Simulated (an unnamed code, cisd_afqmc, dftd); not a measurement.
Reaction: SiH3 (SMILES [SiH3], doublet) → SiH3+ (parent SMILES [SiH3], singlet) + e-
Each species at its own B3LYP-D3(BJ)/def2-TZVP minimum (unnamed code).

Wanted: adiabatic ionisation energy (0 K, harmonic B3LYP-D3(BJ) zero-point energies), in eV. Open shells are spin-unrestricted; no spin-orbit coupling. Correlated methods leave the cores frozen. Rows without X2C or -DK are non-relativistic. AFQMC/CISD: phaseless, guided by CISD from CCSD amplitudes; bars are statistical, one sigma. Outlying blocks are dropped, and bars are widened where a walk drifts. Over all cases where full CI ran beside it in this data, AFQMC minus full CI had a median of +0.1 mEh and passed +0.4 mEh in a tenth of the cases. CBS(X,Y): correlation extrapolated as X^-3, Hartree-Fock from the larger set (Q,5: extrapolated as (X+1)exp(-9√X)). A bracket is a step between two methods taken in the basis named. Functionals run without relativity, which enters their misses. '+ core + X2C': CCSD(T) terms for core correlation (cc-pwCVTZ, 1s frozen past Ne) and scalar relativity (cc-pVTZ-DK). Full CI freezes restricted core orbitals, also for open shells; the composite that ends in it estimates full CI at the basis-set limit.

| level | program | adiabatic ionisation energy (eV) | difference against the last row |
|---|---|---|---|
| HF/aug-cc-pV(Q+d)Z | unnamed code | 7.60 | -0.53 |
| PBE-D4/def2-TZVPD | unnamed code + dftd4 | 8.25 | 0.12 |
| B3LYP-D3(BJ)/def2-TZVPD | unnamed code + dftd3 | 8.18 | 0.05 |
| PBE0-D3(BJ)/def2-TZVPD | unnamed code + dftd3 | 8.23 | 0.10 |
| MP2/aug-cc-pV(D+d)Z | unnamed code | 7.93 | -0.20 |
| MP2/cc-pV(T+d)Z | unnamed code | 7.98 | -0.15 |
| CCSD/aug-cc-pV(D+d)Z | unnamed code | 7.99 | -0.14 |
| CCSD/CBS(cc-pV(Q+d)Z,cc-pV(5+d)Z) | unnamed code | 8.06 | -0.07 |
| CCSD(T)/aug-cc-pV(D+d)Z | unnamed code | 8.02 | -0.11 |
| CCSD(T)/aug-cc-pV(T+d)Z | unnamed code | 8.08 | -0.05 |
| CCSD(T)/cc-pV(T+d)Z | unnamed code | 8.07 | -0.06 |
| CCSDT(Q)/aug-cc-pV(T+d)Z | unnamed code | 8.09 | -0.04 |
| CCSDT(Q)/cc-pV(T+d)Z | unnamed code | 8.08 | -0.05 |
| CCSDT(Q)/cc-pV(Q+d)Z | unnamed code | 8.10 | -0.03 |
| AFQMC/CISD/aug-cc-pV(T+d)Z | cisd_afqmc | 8.09 ± 0.01 | -0.04 |
| FCI/cc-pV(D+d)Z | unnamed code | 7.97 | -0.16 |
| CCSD(T)/CBS(cc-pV(Q+d)Z,cc-pV(5+d)Z) + [FCI - CCSD(T)]/cc-pV(D+d)Z + core + X2C | unnamed code | 8.12 | -0.01 |
| CCSD(T)/CBS(cc-pV(Q+d)Z,cc-pV(5+d)Z) + [CCSDT(Q) - CCSD(T)]/cc-pV(Q+d)Z + [FCI - CCSDT(Q)]/cc-pV(D+d)Z + core + X2C | unnamed code | 8.13 | 0.00 |
